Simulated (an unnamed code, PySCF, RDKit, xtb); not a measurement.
# Which structure has the formula CH5AlN+?, part 2 of 2

Task: start from the formula CH5AlN+ (charge +1), draw up candidate structures, narrow them down in stages, and characterise the one that lies lowest at 298.15 K.

xtb, the unnamed code and PySCF; isolated molecules. Earlier steps stand in the parts before.

### 11 Free energies and the winner

Energies in kcal/mol from c063a; G adds the thermal terms to the CCSD(T)/def2-TZVP energy. The columns left of the relaxed level are at the tight-binding geometries.

```csv
label,SMILES,spin,GFN2-xTB,HF/STO-3G,r2SCAN-D4/def2-SVP,B3LYP-D3(BJ)/def2-SVP,HF/def2-TZVP,MP2/def2-TZVP,CCSD(T)/def2-TZVP,G,share at equilibrium,T1
c063a,[CH3][Al+][NH2],singlet,0.0,0.0,0.0,0.0,0.0,0.0,0.0,0.0,100.0 %,0.011
c851,C[NH2+][Al],singlet,28.5,-12.5,7.1,-2.3,0.6,6.1,1.5,6.4,< 0.1 %,0.009
c885a,C=[NH+][AlH2],singlet,18.2,18.5,20.9,14.9,9.2,21.0,16.6,15.9,< 0.1 %,0.014
```

Lowest found: c063a, `[CH3][Al+][NH2]`, a singlet of point group C1. Bond lengths: C1–Al2 1.913 Å, Al2–N3 1.727 Å, C1–H4 1.102 Å, C1–H5 1.103 Å, C1–H6 1.103 Å, N3–H7 1.021 Å, N3–H8 1.021 Å. Angles: C1–Al2–N3 179.6°, Al2–C1–H4 110.1°, Al2–C1–H5 109.6°, Al2–C1–H6 109.6°, Al2–N3–H7 125.3°, Al2–N3–H8 125.3°, H4–C1–H5 109.3°, H4–C1–H6 109.4°, H5–C1–H6 108.7°, H7–N3–H8 109.5°.

```xyz
8

C    -2.1892    2.0516   -0.7805
Al   -0.4625    1.2402   -0.6438
N     1.0928    0.5015   -0.5104
H    -2.2292    2.7113   -1.6620
H    -2.9597    1.2684   -0.8755
H    -2.3943    2.6420    0.1278
H     1.3519   -0.4027   -0.9076
H     1.8961    0.9027   -0.0241
```

### 12 Density, orbitals and dipole (PBE0/def2-TZVPD)

Contents of input.yaml:

```yaml
crystal:
  periodic: [false, false, false]
  atoms:
    - {symbol: C, position_ang: [-2.189247, 2.051568, -0.780515]}
    - {symbol: Al, position_ang: [-0.462506, 1.240189, -0.643834]}
    - {symbol: "N", position_ang: [1.092837, 0.501544, -0.510436]}
    - {symbol: H, position_ang: [-2.229242, 2.711261, -1.662043]}
    - {symbol: H, position_ang: [-2.959675, 1.268429, -0.875548]}
    - {symbol: H, position_ang: [-2.394291, 2.642036, 0.127812]}
    - {symbol: H, position_ang: [1.351942, -0.402700, -0.907640]}
    - {symbol: H, position_ang: [1.896061, 0.902667, -0.024118]}
basis:
  gaussian:
    orbitals: def2-TZVPD
total_charge: 1
hamiltonian:
  xc: {name: PBE0}
output:
  forces: true
  orbitals: {seedname: orbitals}
```

Started as:

```sh
$ dft run input.yaml --threads 1 --pin off --max-ram 2610MiB --events-out events.jsonl --progress --plain --runs-dir runs
```

Log, cut to the lines that bear on the results:

```text
Warning: RAYON_NUM_THREADS=1 ignored (pool sized by the plan → 1); use --threads N
Functional definition: PBE0
  name "PBE0"
[...]
902 factors; their error is unknown
[...]
mean field -9194.09755521 eV, -337.8768531707 hartree, gradient 4.2e-5 eV, S^2 0.000000; 0 other end points of the search recorded, 0 dependent functions left out
[...]
reference -9194.09758651 eV, -337.8768543210 hartree; 15, 15 occupied and 147, 147 virtual orbitals, 902 factors
Total energy: -9194.09758651 eV, -337.8768543210 hartree
Atom 0 at    -2.189247     2.051568    -0.780515 Å, force    -0.166872     0.070505    -0.003830 eV/Å
Atom 1 at    -0.462506     1.240189    -0.643834 Å, force     0.159115    -0.079285     0.018723 eV/Å
Atom 2 at     1.092837     0.501544    -0.510436 Å, force     0.162911    -0.075563     0.012003 eV/Å
Atom 3 at    -2.229242     2.711261    -1.662043 Å, force     0.017945    -0.183257     0.242026 eV/Å
Atom 4 at    -2.959675     1.268429    -0.875548 Å, force     0.218842     0.207264     0.019340 eV/Å
Atom 5 at    -2.394291     2.642036     0.127812 Å, force     0.068287    -0.158141    -0.248466 eV/Å
Atom 6 at     1.351942    -0.402700    -0.907640 Å, force    -0.124576     0.362381     0.151442 eV/Å
Atom 7 at     1.896061     0.902667    -0.024118 Å, force    -0.335652    -0.143905    -0.191239 eV/Å
Dipole moment:     0.024931    -0.010302    -0.000020 e Å
```

Wall time 9.6 s (1 thread of AMD EPYC (Zen 3), shared host).

### 13 Frequencies after a tight-binding relaxation (GFN2-xTB)

Contents of start.xyz:

```xyz
8
c063a
C     -2.189247     2.051568    -0.780515
Al    -0.462506     1.240189    -0.643834
N      1.092837     0.501544    -0.510436
H     -2.229242     2.711261    -1.662043
H     -2.959675     1.268429    -0.875548
H     -2.394291     2.642036     0.127812
H      1.351942    -0.402700    -0.907640
H      1.896061     0.902667    -0.024118
```

Started as:

```sh
$ xtb start.xyz --gfn 2 --ohess tight --chrg 1
```

Log, cut to the lines that bear on the results:

```text
* xtb version 6.7.1
[...]
          :  # basis functions                  23          :
[...]
          :  # electrons                        16          :
[...]
          :  Hamiltonian                  GFN2-xTB          :
[...]
          :  net charge                          1          :
          :  unpaired electrons                  0          :
[...]
   *** convergence criteria satisfied after 13 iterations ***
[...]
   *** GEOMETRY OPTIMIZATION CONVERGED AFTER 6 ITERATIONS ***
[...]
   *** convergence criteria satisfied after 3 iterations ***
[...]
         ::                     SUMMARY                     ::
         :::::::::::::::::::::::::::::::::::::::::::::::::::::
         :: total energy              -8.248346181165 Eh    ::
         :: gradient norm              0.000177441664 Eh/a0 ::
         :: HOMO-LUMO gap              3.173064119155 eV    ::
         ::.................................................::
         :: SCC energy                -8.359853635291 Eh    ::
         :: -> isotropic ES            0.118646277238 Eh    ::
         :: -> anisotropic ES         -0.023865181614 Eh    ::
         :: -> anisotropic XC         -0.017124946192 Eh    ::
         :: -> dispersion             -0.002144024556 Eh    ::
         :: repulsion energy           0.111507454125 Eh    ::
         :: add. restraining           0.000000000000 Eh    ::
         :: total charge               1.000000000000 e     ::
         :::::::::::::::::::::::::::::::::::::::::::::::::::::
[...]
         8        2.0000           -0.5955388             -16.2054 (HOMO)
         9                         -0.4789309             -13.0324 (LUMO)
[...]
     #   Z          covCN         q      C6AA      α(0)
     1   6 C        3.609    -0.190    24.848     7.200
     2  13 Al       1.627     0.424   188.610    33.668
     3   7 N        2.503    -0.309    28.011     7.860
     4   1 H        0.923     0.182     1.197     1.711
     5   1 H        0.923     0.180     1.205     1.717
     6   1 H        0.923     0.180     1.204     1.716
     7   1 H        0.860     0.267     0.822     1.420
     8   1 H        0.860     0.267     0.821     1.420
[...]
          | TOTAL ENERGY               -8.248346181165 Eh   |
          | TOTAL ENTHALPY             -8.185365093551 Eh   |
          | TOTAL FREE ENERGY          -8.219767604451 Eh   |
          | GRADIENT NORM               0.000177461177 Eh/α |
[...]
```

### 14 Electronic excitations (TD-B3LYP/def2-SVPD)

An in-house driver calls PySCF's response routines at TD-B3LYP/def2-SVPD; it has no typed input.

Log:

```text
coarse grid: 6872 points
cycle   1  E = -337.8209964743  dE =  2.878e-01  |g| = 5.517e-01  |ddm| = 4.711e+00
cycle   2  E = -337.6925850108  dE =  1.284e-01  |g| = 8.982e-01  |ddm| = 2.556e+00
cycle   3  E = -337.8960104953  dE = -2.034e-01  |g| = 1.088e-01  |ddm| = 1.192e+00
cycle   4  E = -337.8987533393  dE = -2.743e-03  |g| = 4.017e-02  |ddm| = 2.124e-01
cycle   5  E = -337.8991889693  dE = -4.356e-04  |g| = 3.717e-03  |ddm| = 9.573e-02
cycle   6  E = -337.8991927096  dE = -3.740e-06  |g| = 7.864e-04  |ddm| = 1.037e-02
final grid: 60952 points
cycle   7  E = -337.9451749841  dE = -1.285e-05  |g| = 4.009e-03  |ddm| = 3.333e-02
cycle   8  E = -337.9451712761  dE =  3.708e-06  |g| = 5.552e-03  |ddm| = 1.012e-02
cycle   9  E = -337.9451790423  dE = -7.766e-06  |g| = 3.779e-04  |ddm| = 6.509e-03
cycle  10  E = -337.9451790769  dE = -3.461e-08  |g| = 1.605e-04  |ddm| = 7.413e-04
cycle  11  E = -337.9451790827  dE = -5.789e-09  |g| = 4.536e-05  |ddm| = 2.193e-04
cycle  12  E = -337.9451790833  dE = -6.096e-10  |g| = 3.702e-06  |ddm| = 9.172e-05
converged SCF energy = -337.9451790833

Static polarisability (au): isotropic 40.932, principal 33.337 34.342 55.116

Singlet excitations
state   eV       nm        f      main configurations
  1   4.9984    248.0   0.03169   H->L 0.99
  2   5.1067    242.8   0.00000   H->L+1 1.00
  3   6.5154    190.3   0.03539   H->L+2 0.88, H-1->L 0.09
  4   7.0658    175.5   0.03906   H-1->L+1 0.98
  5   7.5342    164.6   0.48024   H-1->L 0.83
  6   7.8167    158.6   0.05623   H-1->L+2 0.97
  7   8.2961    149.4   0.01838   H-2->L 0.99
  8   8.3201    149.0   0.02117   H-3->L 0.99

Triplet excitations (Tamm-Dancoff, eV): 4.5044 4.9912 5.2864
```

The roots found:

```csv
excited state,energy (eV),strength
1,4.998,0.0317
2,5.107,0.0000
3,6.515,0.0354
4,7.066,0.0391
5,7.534,0.4802
6,7.817,0.0562
7,8.296,0.0184
8,8.320,0.0212
```

### 15 NMR shieldings (GIAO PBE0/pcSseg-1)

An in-house driver calls PySCF's response routines at GIAO PBE0/pcSseg-1; it has no typed input.

Log:

```text
coarse grid: 6872 points
cycle   1  E = -337.7305149234  dE =  2.923e-01  |g| = 5.020e-01  |ddm| = 2.475e+00
cycle   2  E = -337.6643639903  dE =  6.615e-02  |g| = 7.363e-01  |ddm| = 9.600e-01
cycle   3  E = -337.7915769881  dE = -1.272e-01  |g| = 8.277e-02  |ddm| = 5.239e-01
cycle   4  E = -337.7930457213  dE = -1.469e-03  |g| = 3.204e-02  |ddm| = 8.245e-02
cycle   5  E = -337.7933055602  dE = -2.598e-04  |g| = 3.966e-03  |ddm| = 2.293e-02
cycle   6  E = -337.7933087030  dE = -3.143e-06  |g| = 6.216e-04  |ddm| = 3.969e-03
final grid: 60952 points
cycle   7  E = -337.8068333862  dE = -8.077e-06  |g| = 6.676e-03  |ddm| = 1.101e-02
cycle   8  E = -337.8068252620  dE =  8.124e-06  |g| = 8.964e-03  |ddm| = 9.857e-03
cycle   9  E = -337.8068439293  dE = -1.867e-05  |g| = 6.347e-04  |ddm| = 5.794e-03
cycle  10  E = -337.8068440152  dE = -8.592e-08  |g| = 1.825e-04  |ddm| = 5.184e-04
cycle  11  E = -337.8068440228  dE = -7.617e-09  |g| = 3.302e-05  |ddm| = 1.585e-04
cycle  12  E = -337.8068440230  dE = -2.346e-10  |g| = 4.425e-06  |ddm| = 3.562e-05
converged SCF energy = -337.8068440230

GIAO shielding tensors (ppm)
atom      isotropic    diamagn.    paramagn.     s11        s22        s33       span
  0 C      195.487     253.138     -57.651    187.668    194.448    204.345     16.678
  1 Al     346.715     797.797    -451.082    151.628    177.471    711.045    559.417
  2 N      225.304     319.035     -93.732    164.401    222.148    289.361    124.960
  3 H       29.541      25.256       4.285     24.461     26.111     38.051     13.590
  4 H       29.659      27.963       1.696     24.735     26.067     38.176     13.441
  5 H       29.649      26.871       2.778     24.712     26.071     38.164     13.453
  6 H       27.838      29.694      -1.856     21.983     22.960     38.572     16.589
  7 H       27.838      28.671      -0.833     21.983     22.959     38.573     16.590
```

Isotropic shieldings (absolute, not shifts):

```csv
atoms,shielding (ppm)
C1,195.5
Al2,346.7
N3,225.3
H4,29.54
H5,29.66
H6,29.65
H7,27.84
H8,27.84
```

### 16 One electron fewer at the same geometry (PBE0/def2-TZVPD)

input.yaml, as its differences from that of step 12:

```diff
@@ -14,7 +14,7 @@
     orbitals: def2-TZVPD
-total_charge: 1
+total_charge: 2
+magnetization:
+  spin_polarized: true
+  initial_magnetization: 1
 hamiltonian:
-  xc: {name: PBE0}
-output:
-  forces: true
-  orbitals: {seedname: orbitals}
+  xc: pbe0
```

Started as:

```sh
$ dft run input.yaml --threads 1 --pin off --max-ram 2610MiB --events-out events.jsonl --progress --plain --runs-dir runs
```

Log:

```text
Warning: RAYON_NUM_THREADS=1 ignored (pool sized by the plan → 1); use --threads N
[... 2 set-up lines as earlier in the session ...]
  parameter a = 0.25
  parameter kappa = 0.804
  parameter beta = 0.06672455060314922
  exchange = (1 - a)*pbe_x(kappa = kappa, mu = beta*pi^2/3) + a*exact_x
  correlation = pbe_c(beta = beta)
902 factors; their error is unknown
mean field evaluation 1: about -9149.1424 eV, gradient 8.5e1 eV
mean field evaluation 2: about -9090.0295 eV, gradient 1.1e2 eV
mean field evaluation 4: about -9172.8214 eV, gradient 3.2e1 eV
mean field evaluation 8: about -9178.2676 eV, gradient 2.8e-1 eV
mean field evaluation 16: about -9178.2706 eV, gradient 3.2e-3 eV
mean field -9178.27057016 eV, -337.2952221983 hartree, gradient 2.2e-5 eV, S^2 0.753792; 2 other end points of the search recorded, 0 dependent functions left out
reference -9178.27059890 eV, -337.2952232543 hartree; 15, 14 occupied and 147, 148 virtual orbitals, 902 factors
Total energy: -9178.27059890 eV, -337.2952232543 hartree
```

It took 19 s on 1 thread of AMD EPYC (Zen 3), shared host; peak memory 0.4 GiB.

Difference from the parent: 15.83 eV.

### 17 One electron more at the same geometry (PBE0/def2-TZVPD)

input.yaml, as its differences from that of step 16:

```diff
@@ -5,3 +5,3 @@
     - {symbol: Al, position_ang: [-0.462506, 1.240189, -0.643834]}
-    - {symbol: "N", position_ang: [1.092837, 0.501544, -0.510436]}
+    - {symbol: N, position_ang: [1.092837, 0.501544, -0.510436]}
     - {symbol: H, position_ang: [-2.229242, 2.711261, -1.662043]}
@@ -14,3 +14,2 @@
     orbitals: def2-TZVPD
-total_charge: 2
 magnetization:
@@ -19,2 +18,4 @@
 hamiltonian:
-  xc: pbe0
+  xc: {name: PBE0}
+scf:
+  lower_state_search: off
```

Started as:

```sh
$ dft run input.yaml --threads 1 --pin off --max-ram 2610MiB --events-out events.jsonl --progress --plain --runs-dir runs
```

Log, cut to the lines that bear on the results:

```text
Warning: RAYON_NUM_THREADS=1 ignored (pool sized by the plan → 1); use --threads N
[... 2 set-up lines as earlier in the session ...]
[...]
902 factors; their error is unknown
[...]
mean field -9199.20497345 eV, -338.0645473291 hartree, gradient 2.7e-6 eV, S^2 0.753588; 0 other end points of the search recorded, 0 dependent functions left out
reference -9199.20502990 eV, -338.0645494036 hartree; 16, 15 occupied and 146, 147 virtual orbitals, 902 factors
Total energy: -9199.20502990 eV, -338.0645494036 hartree
Checks for a lower state left out: stability, starts, cluster_reference, orbital_swaps, neighbouring_geometries, increment
```

Wall time 13 s (1 thread of AMD EPYC (Zen 3), shared host); peak memory 0.4 GiB.

Parent less the species with the added electron: 5.11 eV.

### 18 The triplet at the same geometry (PBE0/def2-TZVPD)

input.yaml, as its differences from that of step 17:

```diff
@@ -14,8 +14,7 @@
     orbitals: def2-TZVPD
+total_charge: 1
 magnetization:
   spin_polarized: true
-  initial_magnetization: 1
+  initial_magnetization: 2
 hamiltonian:
-  xc: {name: PBE0}
-scf:
-  lower_state_search: off
+  xc: pbe0
```

Started as:

```sh
$ dft run input.yaml --threads 1 --pin off --max-ram 2610MiB --events-out events.jsonl --progress --plain --runs-dir runs
```

Log, cut to the lines that bear on the results:

```text
Warning: RAYON_NUM_THREADS=1 ignored (pool sized by the plan → 1); use --threads N
[... 7 set-up lines as earlier in the session ...]
902 factors; their error is unknown
mean field evaluation 1: about -9173.5415 eV, gradient 6.1e1 eV
mean field evaluation 2: about -9151.8333 eV, gradient 7.1e1 eV
mean field evaluation 4: about -9189.1368 eV, gradient 7.6e0 eV
mean field evaluation 8: about -9189.3821 eV, gradient 1.5e-1 eV
mean field evaluation 16: about -9189.3877 eV, gradient 5.0e-3 eV
mean field evaluation 32: about -9189.3877 eV, gradient 6.5e-6 eV
mean field -9189.38773655 eV, -337.7037705274 hartree, gradient 6.5e-6 eV, S^2 2.005651; 7 other end points of the search recorded, 0 dependent functions left out
reference -9189.38779398 eV, -337.7037726381 hartree; 16, 14 occupied and 146, 148 virtual orbitals, 902 factors
Total energy: -9189.38779398 eV, -337.7037726381 hartree
```

It took 37 s on 1 thread of AMD EPYC (Zen 3), shared host; peak memory 0.4 GiB.

It lies 4.71 eV above the singlet.

### 19 Stability of the closed-shell solution (PBE0/def2-SVP)

Contents of input.py:

```python
from pyscf import gto, dft

system = gto.M(
    atom='''
C   -2.189247   2.051568  -0.780515
Al  -0.462506   1.240189  -0.643834
N    1.092837   0.501544  -0.510436
H   -2.229242   2.711261  -1.662043
H   -2.959675   1.268429  -0.875548
H   -2.394291   2.642036   0.127812
H    1.351942  -0.402700  -0.907640
H    1.896061   0.902667  -0.024118
''',
    max_memory=1860,
    basis='def2-svp',
    charge=1,
    spin=0,
    verbose=3,
)

mf = dft.RKS(system)
mf.xc = 'pbe0'
mf = mf.density_fit(auxbasis='def2-universal-jkfit')
mf.grids.level = 3
mf.max_cycle = 100
mf.kernel()
if not mf.converged:
    mf = mf.newton().run(mf.mo_coeff, mf.mo_occ)

e_final = mf.e_tot
print('E = %.10f Eh' % e_final)
mo_i, mo_e, stable_i, stable_e = mf.stability(internal=True, external=True, return_status=True)
print('stable: internal', stable_i, 'external', stable_e)
```

Started as:

```sh
$ OMP_NUM_THREADS=1 python input.py
```

Log:

```text
converged SCF energy = -337.681657513069
E = -337.6816575131 Eh
<class 'pyscf.df.df_jk.DFRKS'> wavefunction is stable in the internal stability analysis
<class 'pyscf.df.df_jk.DFRKS'> wavefunction is stable in the real -> complex stability analysis
<class 'pyscf.df.df_jk.DFRKS'> wavefunction is stable in the RHF/RKS -> UHF/UKS stability analysis
stable: internal True external True
```

### 20 Results

What follows sums up all 2 parts.

```
                                                        quantity                                                                     value
                                          lowest structure found                                              [CH3][Al+][NH2], singlet, C1
                                                   next finalist                            C[NH2+][Al], singlet, 6.4 kcal/mol higher in G
                       share at equilibrium, among the finalists                                                                   100.0 %
                                                          funnel  33 starts, 19 minima at GFN2-xTB, 10 screening runs, 3 relaxed, 3 ranked
harmonic wavenumbers, lowest and highest (B3LYP-D3(BJ)/def2-SVP)                                                          25 and 3602 cm⁻¹
                             rotational constants, same geometry                                                3.621, 0.1479, 0.1462 cm⁻¹
                                   HOMO energy (PBE0/def2-TZVPD)                                                                 -13.37 eV
                                   LUMO energy (PBE0/def2-TZVPD)                                                                  -6.78 eV
                                 HOMO–LUMO gap (PBE0/def2-TZVPD)                                                                   6.59 eV
                          lowest excitation (TD-B3LYP/def2-SVPD)                                                       5.00 eV (f = 0.032)
                    strongest of the states computed, same level                                                       7.53 eV (f = 0.480)
             lowest triplet excitation, same level, Tamm-Dancoff                                                                   4.50 eV
                                      vertical ionisation energy                                                                  15.83 eV
                  vertical recombination energy (electron added)                                                                   5.11 eV
                                   vertical triplet less singlet                                                                  +4.71 eV
```

In words: The lowest structure found is `[CH3][Al+][NH2]`. Among the finalists first place is clear (6.4 kcal/mol); structures outside the list aren't covered. GFN2-xTB, r2SCAN-D4/def2-SVP, HF/def2-TZVP and MP2/def2-TZVP already put its bonding pattern lowest among the structures in one piece; HF/STO-3G and B3LYP-D3(BJ)/def2-SVP favour the singlet C[NH2+][Al]. Lowest found is not proven lowest: the search is finite, and each finalist counts with one conformer. Patterns outside the rules of the enumeration were met only by chance.
